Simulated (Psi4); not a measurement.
# B2PLYP/6-311+G(d,p) (density fitting for correlation) run of C3H2O (propiolaldehyde)

Aim: the energy change on altering one bond length of C3H2O (propiolaldehyde) at B2PLYP/6-311+G** (density fitting for correlation), from 2 runs. 

The calculation is run with Psi4 1.11.

1 further run of the same task is left out (set aside as unsound or not needed).

**1. The system as given**

The species is C3H2O (6 atoms), meant as a singlet with charge 0. SMILES: `C#CC=O`. The coordinates come from a PBE0-D4/def2-TZVP relaxation.

Bond lengths: C1–C2 1.202 Å, C2–C3 1.444 Å, C3–O4 1.202 Å, C1–H5 1.066 Å, C3–H6 1.106 Å. Angles: C1–C2–C3 177.4°, C2–C3–O4 123.9°, C2–C1–H5 178.9°, C2–C3–H6 114.4°, O4–C3–H6 121.7°.

**2. A single-point energy at B2PLYP/6-311+G(d,p) (density fitting for correlation)**

Contents of c3h2o.inp:

```
memory 1600 MB

molecule {
  0 1
  C     -0.68426983     2.01879442    -1.94981942
  C     -0.18179165     0.38852769    -0.45088865
  C      0.51551729    -1.50214330     1.38781487
  O     -0.60301161    -3.45800984     1.68072242
  H     -1.15896903     3.44383689    -3.29095805
  H      2.19208230    -1.01232628     2.53601246
  units bohr
  symmetry c1
}

set puream true
set e_convergence 1e-09
set d_convergence 1e-08
set scf_type pk
set dft_radial_points 99
set dft_spherical_points 590
set num_frozen_docc 4

result, w = energy("b2plyp/6-311+G**", return_wfn=True)
```

Command:

```console
$ psi4 c3h2o.inp c3h2o.out -n 1
```

c3h2o.out (excerpt; [...] marks lines left out):

```text
[...]
  Running in c1 symmetry.
[...]
  Nuclear repulsion =   89.271270731418667
[...]
  Multiplicity = 1
[...]
  Nalpha       = 14
  Nbeta        = 14
[...]
    Number of basis functions: 100
[...]
   @RKS iter   1:  -190.18060028081723   -7.88511e-01   5.84481e-03 DIIS/ADIIS
[...]
   @RKS iter  12:  -190.33123738347788   -1.86446e-11   6.93233e-09 DIIS
[...]
    Orbital Energies [Eh]
    ---------------------
    Doubly Occupied:
       1A    -19.750301     2A    -10.748373     3A    -10.658409
       4A    -10.648963     5A     -1.224612     6A     -0.917067
       7A     -0.786518     8A     -0.648655     9A     -0.610151
      10A     -0.557014    11A     -0.490036    12A     -0.369605
      13A     -0.367101    14A     -0.365364
[...]
  @RKS Final Energy:  -190.33123738347788
   => Energetics <=
    Nuclear Repulsion Energy =             89.2712707314186673
    One-Electron Energy =                -434.1249482656714918
    Two-Electron Energy =                 166.7374276338451295
    DFT Exchange-Correlation Energy =     -12.2149874830701783
    Empirical Dispersion Energy =           0.0000000000000000
    VV10 Nonlocal Energy =                  0.0000000000000000
    Total Energy =                       -190.3312373834778839
[...]
 Multipole Moments:
 ------------------------------------------------------------------------------------
     Multipole            Electronic (a.u.)      Nuclear  (a.u.)        Total (a.u.)
 ------------------------------------------------------------------------------------
 L = 1.  Multiply by 2.5417464519 to convert [e a0] to [Debye]
 Dipole X            :         -0.3066951            0.7469126            0.4402175
 Dipole Y            :         -0.8514641            1.9709284            1.1194643
 Dipole Z            :          0.2849992           -0.6274852           -0.3424859
 Magnitude           :                                                    1.2507151
[...]
```

Wall time 16 s (1 thread of Intel Xeon 6975P-C (Granite Rapids), shared host); peak memory 0.69 GiB.

**3. The distorted shape**

Contents of c3h2o.dat:

```
memory 1600 MB

molecule molecule1 {
  0 1
  C      0.348168     2.310279    -1.217797
  C      0.614068     1.447579    -0.424597
  C      0.983068     0.447079     0.548403
  O     -0.319100    -1.829900     0.889400
  H      0.096968     3.064379    -1.927497
  H      1.870268     0.706279     1.156003
  symmetry c1
}

set {
  puream               true
  e_convergence        1e-09
  d_convergence        1e-08
  scf_type             pk
  dft_radial_points    99
  dft_spherical_points 590
  num_frozen_docc      4
}

energy('b2plyp/6-311+G**')
```

Command:

```console
$ psi4 c3h2o.dat c3h2o.out -n 1
```

c3h2o.out (excerpt; [...] marks lines left out):

```text
[...]
  Running in c1 symmetry.
[...]
  Nuclear repulsion =   70.914948251721398
[...]
  Multiplicity = 1
[...]
  Nalpha       = 14
  Nbeta        = 14
[...]
    Number of basis functions: 100
[...]
   @RKS iter   1:  -189.42157932927412   -9.04746e-01   9.69550e-03 ADIIS/DIIS
[...]
   @RKS iter  21:  -190.00830695769272   -5.72413e-11   4.58367e-09 DIIS
[...]
    Orbital Energies [Eh]
    ---------------------
    Doubly Occupied:
       1A    -19.783882     2A    -10.743172     3A    -10.690298
       4A    -10.679814     5A     -0.997567     6A     -0.950038
       7A     -0.829096     8A     -0.666720     9A     -0.576258
      10A     -0.428380    11A     -0.414675    12A     -0.374943
      13A     -0.374696    14A     -0.321625
[...]
  @RKS Final Energy:  -190.00830695769272
   => Energetics <=
    Nuclear Repulsion Energy =             70.9149482517213983
    One-Electron Energy =                -397.4781111462234549
    Two-Electron Energy =                 148.6327945118153480
    DFT Exchange-Correlation Energy =     -12.0779385750060158
    Empirical Dispersion Energy =           0.0000000000000000
    VV10 Nonlocal Energy =                  0.0000000000000000
    Total Energy =                       -190.0083069576927244
[...]
 Multipole Moments:
 ------------------------------------------------------------------------------------
     Multipole            Electronic (a.u.)      Nuclear  (a.u.)        Total (a.u.)
 ------------------------------------------------------------------------------------
 L = 1.  Multiply by 2.5417464519 to convert [e a0] to [Debye]
 Dipole X            :         -0.4625412            1.1388884            0.6763472
 Dipole Y            :         -0.7620787            2.6563397            1.8942610
 Dipole Z            :          0.0906311           -0.7301314           -0.6395003
 Magnitude           :                                                    2.1105996
[...]
```

Run time: 18 s. Hardware: 1 thread of Intel Xeon 6975P-C (Granite Rapids), shared host; peak memory 0.8 GiB.

**4. Outcome**

At B2PLYP/6-311+G** (density fitting for correlation), 4 core orbitals frozen:

```
                                                         quantity          value
                                        first shape: total energy  -190.53165 Eh
                   first shape: HOMO energy (SCF part's orbitals)       -9.94 eV
                   first shape: LUMO energy (SCF part's orbitals)       -0.77 eV
                 first shape: HOMO–LUMO gap (SCF part's orbitals)        9.17 eV
                                    distorted shape: total energy  -190.19177 Eh
               distorted shape: HOMO energy (SCF part's orbitals)       -8.75 eV
               distorted shape: LUMO energy (SCF part's orbitals)       -2.97 eV
             distorted shape: HOMO–LUMO gap (SCF part's orbitals)        5.78 eV
energy change with the C3–O4 bond stretched from 1.202 to 2.645 Å       9.249 eV
```

**Reading.** With the C3–O4 bond stretched from 1.202 to 2.645 Å the energy rises by 9.25 eV (213 kcal/mol). The first shape isn't relaxed at this level, so the change isn't measured from a minimum. A restricted reference can't describe the breaking bond well at this length.
